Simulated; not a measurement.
Reaction (substitution at a C–C bond): `CCCCC#N` + CH₃NH₂ → `CCCCNC` + `C#N`

Program: an electronic-structure code. Geometries: PBE0-D4/def2-TZVP. ΔE: electronic, gas phase. CBS: MP2 limit from def2 TZ/QZ plus the TZ coupled-cluster correction, frozen cores. This one scheme is used for every species. DFT in def2-TZVPP. B3LYP here is the variant with VWN-RPA as its local correlation; programs differ in this. One conformer a species, not always the lowest.

```csv
level,ΔE (kcal/mol),difference from CCSD(T)/CBS
PBE-D4,14.8,1.1
r2SCAN-D4,15.1,1.4
PBE0-D4,15.2,1.5
B3LYP-D4,14.3,0.6
ωB97X-V,14.0,0.3
ωB97M-V,13.9,0.2
B2PLYP,14.9,1.2
PBE,15.9,2.2
r2SCAN,15.4,1.7
PBE0,16.2,2.5
B3LYP,15.9,2.2
HF/def2-TZVPP,16.4,2.7
MP2/def2-TZVPP,13.8,0.1
SCS-MP2/def2-TZVPP,13.7,0.0
CCSD/def2-TZVPP,13.5,-0.2
CCSD(T)/def2-TZVPP,13.2,-0.5
HF/def2-QZVPP,16.5,2.8
MP2/def2-QZVPP,14.2,0.5
SCS-MP2/def2-QZVPP,14.1,0.4
HF/CBS(def2),16.5,2.8
MP2/CBS(def2),14.4,0.7
CCSD/CBS(def2),14.1,0.4
CCSD(T)/CBS,13.7,0
```

Largest T1 diagnostic among the species: 0.014.

In def2-TZVPP, CCSD(T) changes the Hartree–Fock value by −3.2 kcal/mol (the triples alone add −0.4 kcal/mol) and MP2 changes it by −2.5 kcal/mol. The D4 term adds −1.6 kcal/mol with B3LYP and −0.9 kcal/mol with PBE0; it sums over pairs of atoms, weighted by their polarisabilities, and B3LYP, whose exchange is more repulsive, gets the larger term.

CCSD(T)/CBS has its own doubt, a few kJ/mol and more with outer-core shells, so smaller differences from it don't rank the levels.

Wall times of runs on species here (3 to 19 atoms): PBE0-D4/def2-TZVPP single point (4 runs), 0.3 to 2 s each on 2 threads, plus one NVIDIA H100 GPU for 2 of the runs; PBE0-D4/def2-TZVP vibrational analysis (3 runs), 3.6 s to 1.8 min each on 2 threads, plus one NVIDIA H100 GPU for one of the runs. The processor was AMD EPYC 7R13 (where recorded). Some hosts and some GPUs were shared with other jobs. The program was a development build.
